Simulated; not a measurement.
# A rate constant, worked out

An elementary step of SiH4S, closed shell (SiH₄S ([SiH3][SH]) → SiH₂ + H₂S (still joined by a long Si–S bond); Si–S, Si–H broken or loosened, S–H formed or tightened). The start structure is the reactant molecule, and the electronic barrier above it is 2.876 eV by CCSD(T) at an estimated basis limit (MP2 extrapolated from triple and quadruple zeta, plus CCSD(T) − MP2 in triple zeta). Computed with an electronic-structure code (basis: def2-TZVPP and def2-QZVPP); correlated methods freeze the cores. Extrapolation: Hartree–Fock as exp(−7.88 √X), correlation as X^−2.97. Harmonic wavenumbers at PBE0-D4/def2-TZVP, in cm⁻¹:

Start: 191, 515, 536, 625, 813, 924, 931, 960, 2228, 2232, 2253, 2709.

Saddle: 692i, 218, 327, 509, 615, 732, 986, 1116, 1530, 2125, 2150, 2716.

Work out the transition-state-theory rate constant at 800 K from these numbers alone (harmonic vibrations; rotation, path degeneracy and anharmonicity left out), and the Wigner tunnelling factor. Use 1 cm⁻¹ = 1.2398 × 10⁻⁴ eV and k_B = 8.617 × 10⁻⁵ eV/K.

Zero-point energies, half the sums: start 14917/2 cm⁻¹ = 0.9247 eV; saddle, real modes only, 13024/2 cm⁻¹ = 0.8074 eV.
Barrier with zero-point energy: 2.876 + 0.8074 − 0.9247 = 2.7587 eV.
k_BT = 0.06894 eV, so the barrier is 40.02 k_BT.
Vibrational partition functions from the zero-point level, ln q = −Σ ln(1 − exp(−hν/k_BT)): start 3.552, saddle 3.609.
k = (k_BT/h) exp(ln q‡ − ln q) exp(−E0/k_BT), with log₁₀(k_BT/h in s⁻¹) = 13.22: log₁₀ k = 13.22 + (0.057 − 40.02)/2.3026 = -4.14, so k ≈ 7 × 10^(-5) s⁻¹.
Wigner factor: 1 + (hν‡/k_BT)²/24 = 1 + (1.24)²/24 = 1.06. A change of 1 kcal/mol (0.043 eV) in the barrier would change k by a factor of 1.9 at this temperature.

No T1 diagnostic of these runs exceeds 0.017. The restricted Hartree–Fock reference is unstable towards an unrestricted one at one or more of these structures.

Losses and insertions of silylenes and their heavier kin drive the gas-phase chemistry of silicon and germanium vapour deposition.

Labels in which every atom is bracketed show which atoms are joined, not bond orders.

For scale, one of the runs: CCSD(T)/def2-TZVPP, 140 basis functions, launched by `dft run in.yaml --threads 2 --pin off --events-out ev --progress --plain --max-ram 4352MiB`. The run took 6.5 s on 2 CPU threads of an Arm Neoverse V2 (shared host), with 0.69 GiB of host memory at its peak.
